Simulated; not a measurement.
Program: an electronic-structure code. Geometries: PBE0-D4/def2-TZVP. ΔE: electronic, gas phase. CCSD(T)/CBS is the MP2 limit (def2-TZVPP, def2-QZVPP) plus CCSD(T) − MP2 in def2-TZVPP, frozen cores. This one scheme is used for every species. One conformer a species, not always the lowest.

`S=CCCS` + `C=C=N` → `C=C=NCS` + `CC=S`  (substitution at a C–C bond)

| species | CCSD/def2-TZVPP energy (Eh) |
| --- | --- |
| `S=CCCS` | -913.10656 |
| `C=C=N` | -132.45915 |
| `C=C=NCS` | -569.40398 |
| `CC=S` | -476.15405 |

Problem. Work out ΔE.

Solution. ΔE = (-569.40398) + (-476.15405) − (-913.10656) − (-132.45915) = 0.00768 Eh = +20.2 kJ/mol. CCSD(T)/CBS gives +21.0 kJ/mol.

Largest T1 diagnostic among the species: 0.016.

The D4 term adds +4.4 kJ/mol with B3LYP and +2.5 kJ/mol with PBE0; it sums over pairs of atoms, weighted by their polarisabilities, and B3LYP, whose exchange is more repulsive, gets the larger term. From PBE to PBE0 (25 % exact exchange), in def2-TZVPP and without D4, ΔE moves by +3.1 kJ/mol. In def2-TZVPP, CCSD(T) changes the Hartree–Fock value by +7.5 kJ/mol (the triples alone add −0.0 kJ/mol) and MP2 changes it by +7.7 kJ/mol.

B3LYP here is the variant with VWN-RPA as its local correlation; programs differ in this.

Wall-clock times of runs on species here (6 to 11 atoms): PBE0-D4/def2-TZVPP single point (4 runs), 0.6 to 3.4 s each; CCSD(T)/def2-TZVPP single point (4 runs), 4.2 s to 2.2 min each. They ran on 4 threads of Arm Neoverse V1 or Arm Neoverse V2. The hosts were shared, so the times are rough. The program was a development build.
